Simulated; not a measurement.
# AlH₅NSi radical: an energy map over bond length Al2–Si3 and dihedral N1–Al2–Si3–H6, part 2 of 2

How does the energy of AlH5NSi, SMILES [NH][AlH][SiH3], spin multiplicity 2 change over two coordinates at once? A grid of runs gives the map.

UKS PBE-D4/def2-TZVP. Earlier steps stand in the parts before.

## Step 4: Point (2.123 Å, −85°)

input.yaml

```yaml
crystal:
  periodic: [false, false, false]
  atoms:
    - { symbol: "N", position_ang: [-1.766439, 0.679279, -1.049377] }
    - { symbol: Al, position_ang: [-0.090835, 0.963397, -0.694174] }
    - { symbol: Si, position_ang: [0.689829, -0.533496, 0.593071] }
    - { symbol: H, position_ang: [-2.725756, 0.360628, -1.128091] }
    - { symbol: H, position_ang: [0.679618, 2.213492, -1.310433] }
    - { symbol: H, position_ang: [0.405852, -0.189279, 2.025742] }
    - { symbol: H, position_ang: [2.179527, -0.627549, 0.440164] }
    - { symbol: H, position_ang: [0.103525, -1.880366, 0.310065] }
magnetization:
  spin_polarized: true
  initial_magnetization: 1
basis:
  gaussian: { orbitals: def2-TZVP }
hamiltonian:
  xc: pbe
  dispersion: d4
output:
  forces: true
```

Run with:

```sh
$ dft run input.yaml --threads 1 --pin off --max-ram 2560MiB --backend cpu --events-out ev --progress --plain --runs-dir out
```

Output:

```text
Warning: RAYON_NUM_THREADS=1 ignored (pool sized by the plan → 1); use --threads N
Engine: dft, aarch64-unknown-linux-gnu
Functional definition: PBE
  parameter kappa = 0.804
  parameter beta = 0.06672455060314922
  exchange = pbe_x(kappa = kappa, mu = beta*pi^2/3)
  correlation = pbe_c(beta = beta)
886 factors; their error is unknown
mean field evaluation 1: about -16016.6000 eV, gradient 6.2e1 eV
mean field evaluation 2: about -15862.5393 eV, gradient 1.2e2 eV
mean field evaluation 4: about -16029.6324 eV, gradient 2.7e1 eV
mean field evaluation 8: about -16034.7960 eV, gradient 6.2e-1 eV
mean field evaluation 16: about -16034.7873 eV, gradient 1.6e-3 eV
mean field evaluation 32: about -16034.7768 eV, gradient 1.5e0 eV
mean field -16034.78732607 eV, -589.2675654640 hartree, gradient 8.3e-6 eV, S^2 0.756199; 3 other end points of the search recorded, 0 dependent functions left out
the calculation of the forces begins
reference -16034.78737226 eV, -589.2675671612 hartree; 20, 19 occupied and 115, 116 virtual orbitals, 886 factors
Total energy: -16034.92930299 eV, -589.2727830195 hartree
Atom 0 at    -1.766439     0.679279    -1.049377 Å, force    -0.159258    -0.002195    -0.047364 eV/Å
Atom 1 at    -0.090835     0.963397    -0.694174 Å, force    -1.541686     3.287192    -2.788509 eV/Å
Atom 2 at     0.689829    -0.533496     0.593071 Å, force     1.631303    -3.219623     2.719570 eV/Å
Atom 3 at    -2.725756     0.360628    -1.128091 Å, force    -0.019946     0.010060    -0.016465 eV/Å
Atom 4 at     0.679618     2.213492    -1.310433 Å, force    -0.031654     0.108647    -0.052752 eV/Å
Atom 5 at     0.405852    -0.189279     2.025742 Å, force     0.034019    -0.038534     0.057867 eV/Å
Atom 6 at     2.179527    -0.627549     0.440164 Å, force     0.059872    -0.065721     0.054816 eV/Å
Atom 7 at     0.103525    -1.880366     0.310065 Å, force     0.027351    -0.079828     0.072836 eV/Å
Dipole moment:    -0.088413    -0.076865     0.032236 e Å
```

Run time: 8.4 s. Hardware: 1 thread of Arm Neoverse V1, shared host; peak memory 0.24 GiB.

On the map this point reads 15.8 kcal/mol.

## Step 5: Grid point (2.256 Å, −175°)

input.yaml

```yaml
crystal:
  periodic: [false, false, false]
  atoms:
    - { symbol: "N", position_ang: [-1.766439, 0.679279, -1.049377] }
    - { symbol: Al, position_ang: [-0.090835, 0.963397, -0.694174] }
    - { symbol: Si, position_ang: [0.738735, -0.627273, 0.673714] }
    - { symbol: H, position_ang: [-2.725756, 0.360628, -1.128091] }
    - { symbol: H, position_ang: [0.679618, 2.213492, -1.310433] }
    - { symbol: H, position_ang: [2.149383, -0.296007, 1.0636] }
    - { symbol: H, position_ang: [0.76562, -1.954377, -0.025928] }
    - { symbol: H, position_ang: [-0.070631, -0.772429, 1.923417] }
magnetization:
  spin_polarized: true
  initial_magnetization: 1
basis:
  gaussian: { orbitals: def2-TZVP }
hamiltonian:
  xc: pbe
  dispersion: d4
output:
  forces: true
```

Run with:

```sh
$ dft run input.yaml --threads 1 --pin off --max-ram 2560MiB --backend cpu --events-out ev --progress --plain --runs-dir out
```

Output:

```text
Warning: RAYON_NUM_THREADS=1 ignored (pool sized by the plan → 1); use --threads N
Engine: dft, aarch64-unknown-linux-gnu
Functional definition: PBE
  parameter kappa = 0.804
  parameter beta = 0.06672455060314922
  exchange = pbe_x(kappa = kappa, mu = beta*pi^2/3)
  correlation = pbe_c(beta = beta)
886 factors; their error is unknown
mean field evaluation 1: about -16016.3593 eV, gradient 6.3e1 eV
mean field evaluation 2: about -15853.4124 eV, gradient 1.2e2 eV
mean field evaluation 4: about -16030.0375 eV, gradient 2.7e1 eV
mean field evaluation 8: about -16035.2564 eV, gradient 5.5e-1 eV
mean field evaluation 16: about -16035.2466 eV, gradient 2.6e-3 eV
mean field evaluation 32: about -16035.1034 eV, gradient 9.3e-1 eV
mean field -16035.24664883 eV, -589.2844452641 hartree, gradient 2.8e-5 eV, S^2 0.756140; 3 other end points of the search recorded, 0 dependent functions left out
the calculation of the forces begins
reference -16035.24669504 eV, -589.2844469620 hartree; 20, 19 occupied and 115, 116 virtual orbitals, 886 factors
Total energy: -16035.38517183 eV, -589.2895358904 hartree
Atom 0 at    -1.766439     0.679279    -1.049377 Å, force    -0.107716    -0.011575    -0.024654 eV/Å
Atom 1 at    -0.090835     0.963397    -0.694174 Å, force    -0.720266     1.595366    -1.309718 eV/Å
Atom 2 at     0.738735    -0.627273     0.673714 Å, force     0.820753    -1.555583     1.256869 eV/Å
Atom 3 at    -2.725756     0.360628    -1.128091 Å, force    -0.011906     0.014128    -0.015728 eV/Å
Atom 4 at     0.679618     2.213492    -1.310433 Å, force    -0.019757     0.051328    -0.053799 eV/Å
Atom 5 at     2.149383    -0.296007     1.063600 Å, force     0.024362    -0.033033     0.049972 eV/Å
Atom 6 at     0.765620    -1.954377    -0.025928 Å, force     0.011410    -0.021376     0.046686 eV/Å
Atom 7 at    -0.070631    -0.772429     1.923417 Å, force     0.003119    -0.039256     0.050372 eV/Å
Dipole moment:    -0.085706    -0.061431     0.024993 e Å
```

It took 8.6 s on 1 thread of Arm Neoverse V1, shared host; peak memory 0.24 GiB.

Energy on the map's scale: 5.3 kcal/mol.

## Step 6: Grid point (2.523 Å, −121°)

input.yaml

```yaml
crystal:
  periodic: [false, false, false]
  atoms:
    - { symbol: "N", position_ang: [-1.766439, 0.679279, -1.049377] }
    - { symbol: Al, position_ang: [-0.090835, 0.963397, -0.694174] }
    - { symbol: Si, position_ang: [0.836916, -0.81553, 0.835605] }
    - { symbol: H, position_ang: [-2.725756, 0.360628, -1.128091] }
    - { symbol: H, position_ang: [0.679618, 2.213492, -1.310433] }
    - { symbol: H, position_ang: [1.360231, -0.19642, 2.098347] }
    - { symbol: H, position_ang: [1.981833, -1.525798, 0.175218] }
    - { symbol: H, position_ang: [-0.195218, -1.833125, 1.205879] }
magnetization:
  spin_polarized: true
  initial_magnetization: 1
basis:
  gaussian: { orbitals: def2-TZVP }
hamiltonian:
  xc: pbe
  dispersion: d4
output:
  forces: true
```

Run with:

```sh
$ dft run input.yaml --threads 1 --pin off --max-ram 2560MiB --backend cpu --events-out ev --progress --plain --runs-dir out
```

Output:

```text
Warning: RAYON_NUM_THREADS=1 ignored (pool sized by the plan → 1); use --threads N
Engine: dft, aarch64-unknown-linux-gnu
Functional definition: PBE
  parameter kappa = 0.804
  parameter beta = 0.06672455060314922
  exchange = pbe_x(kappa = kappa, mu = beta*pi^2/3)
  correlation = pbe_c(beta = beta)
886 factors; their error is unknown
mean field evaluation 1: about -16015.3349 eV, gradient 6.4e1 eV
mean field evaluation 2: about -15825.9193 eV, gradient 1.2e2 eV
mean field evaluation 4: about -16029.7891 eV, gradient 2.8e1 eV
mean field evaluation 8: about -16035.4851 eV, gradient 4.5e-1 eV
mean field evaluation 16: about -16035.4742 eV, gradient 3.3e-3 eV
mean field evaluation 32: about -16035.3201 eV, gradient 9.9e-1 eV
mean field -16035.47416478 eV, -589.2928063208 hartree, gradient 2.2e-5 eV, S^2 0.756108; 3 other end points of the search recorded, 0 dependent functions left out
the calculation of the forces begins
reference -16035.47421263 eV, -589.2928080795 hartree; 20, 19 occupied and 115, 116 virtual orbitals, 886 factors
Total energy: -16035.60589206 eV, -589.2976472092 hartree
Atom 0 at    -1.766439     0.679279    -1.049377 Å, force     0.032473     0.005079     0.007594 eV/Å
Atom 1 at    -0.090835     0.963397    -0.694174 Å, force     0.087776    -0.250540     0.201085 eV/Å
Atom 2 at     0.836916    -0.815530     0.835605 Å, force    -0.105485     0.234738    -0.194896 eV/Å
Atom 3 at    -2.725756     0.360628    -1.128091 Å, force     0.005685    -0.002885     0.003628 eV/Å
Atom 4 at     0.679618     2.213492    -1.310433 Å, force     0.004683    -0.011643     0.009757 eV/Å
Atom 5 at     1.360231    -0.196420     2.098347 Å, force    -0.008397     0.006520    -0.011057 eV/Å
Atom 6 at     1.981833    -1.525798     0.175218 Å, force    -0.009523     0.008755    -0.006313 eV/Å
Atom 7 at    -0.195218    -1.833125     1.205879 Å, force    -0.007212     0.009976    -0.009798 eV/Å
Dipole moment:    -0.074183    -0.039774     0.009695 e Å
```

It took 8.6 s on 1 thread of Arm Neoverse V1, shared host; peak memory 0.24 GiB.

On the map this point reads 0.24 kcal/mol.

## Step 7: Energy over the grid

115 points were computed, and 6 have no value (skipped by design, atoms too close, or no result). Energies in kcal/mol, from the relaxed molecule at the same level:

```csv
"dihedral N1–Al2–Si3–H6 (°) ↓, bond length Al2–Si3 (Å) →",2.123,2.256,2.389,2.523,2.656,2.789,2.922,3.056,3.189,3.322,3.456
−31,15.9,5.2,0.8,0.4,2.5,6.0,10.2,15.0,20.0,24.8,29.3
−49,16.0,–,0.9,0.4,2.5,–,10.3,15.1,20.0,24.8,29.3
−67,16.0,5.3,0.9,0.4,2.5,6.1,10.3,15.1,20.0,24.8,29.3
−85,15.8,5.2,0.8,0.4,2.5,–,10.2,15.0,20.0,24.8,29.3
−103,15.6,5.0,0.6,0.3,2.4,6.0,10.2,15.0,20.0,24.8,29.3
−121,15.5,4.9,0.6,0.2,2.4,6.0,10.2,–,20.0,–,29.3
−139,15.6,5.0,0.6,0.3,2.4,6.0,10.2,15.0,20.0,24.8,29.3
−157,15.8,5.2,0.8,0.4,2.5,–,10.2,15.0,20.0,24.8,29.3
−175,16.0,5.3,0.9,0.4,2.5,6.1,10.3,15.1,20.0,24.8,29.3
−193,16.0,5.3,0.9,0.4,2.5,6.1,10.3,15.1,20.0,24.8,29.3
−211,15.9,5.2,0.8,0.4,2.5,6.0,10.2,15.0,20.0,24.8,29.3
```

The dipole moment (D) at each point:

| dihedral N1–Al2–Si3–H6 (°) ↓, bond length Al2–Si3 (Å) → | 2.123 | 2.256 | 2.389 | 2.523 | 2.656 | 2.789 | 2.922 | 3.056 | 3.189 | 3.322 | 3.456 |
| --- | --- | --- | --- | --- | --- | --- | --- | --- | --- | --- | --- |
| −31 | 0.57 | 0.51 | 0.45 | 0.39 | 0.32 | 0.24 | 0.18 | 0.16 | 0.24 | 0.37 | 0.54 |
| −49 | 0.58 | – | 0.45 | 0.39 | 0.32 | – | 0.18 | 0.16 | 0.24 | 0.37 | 0.53 |
| −67 | 0.58 | 0.52 | 0.46 | 0.40 | 0.33 | 0.26 | 0.19 | 0.17 | 0.24 | 0.37 | 0.53 |
| −85 | 0.58 | 0.52 | 0.46 | 0.40 | 0.33 | – | 0.19 | 0.17 | 0.23 | 0.36 | 0.53 |
| −103 | 0.58 | 0.52 | 0.47 | 0.41 | 0.34 | 0.26 | 0.19 | 0.17 | 0.23 | 0.36 | 0.52 |
| −121 | 0.58 | 0.52 | 0.47 | 0.41 | 0.34 | 0.27 | 0.20 | – | 0.23 | – | 0.52 |
| −139 | 0.58 | 0.52 | 0.47 | 0.41 | 0.34 | 0.27 | 0.20 | 0.17 | 0.23 | 0.36 | 0.53 |
| −157 | 0.58 | 0.52 | 0.46 | 0.40 | 0.34 | – | 0.19 | 0.17 | 0.24 | 0.37 | 0.53 |
| −175 | 0.58 | 0.52 | 0.46 | 0.40 | 0.33 | 0.26 | 0.19 | 0.17 | 0.24 | 0.37 | 0.53 |
| −193 | 0.58 | 0.52 | 0.46 | 0.40 | 0.33 | 0.26 | 0.19 | 0.17 | 0.24 | 0.37 | 0.54 |
| −211 | 0.57 | 0.51 | 0.45 | 0.39 | 0.32 | 0.25 | 0.18 | 0.17 | 0.24 | 0.37 | 0.54 |

## Step 8: Summary of results

This closing draws on all 2 parts.

```
                                            quantity                                                                         value
                                        lowest point                                               (2.523 Å, −121°), 0.24 kcal/mol
highest computed point (blank points may lie higher)                               (3.456 Å, −67°), 29.0 kcal/mol above the lowest
                                   dipole moment (D)  0.16 at (3.056 Å, −31°) to 0.58 at (2.123 Å, −85°); 0.41 at the lowest point
                             time for the whole task                                               19 min on 1 thread, shared host
```

In words: The lowest computed point is at (2.523 Å, −121°), 0.24 kcal/mol from the relaxed molecule at the same level. The grid is coarse, so the lowest point of the scanned range may lie between grid points; coordinates that were held can hide deeper minima. No other kind of well shows on this grid. The highest computed point, (3.456 Å, −67°), lies 29.0 kcal/mol above the lowest. Round the minimum the two coordinates are nearly uncoupled.
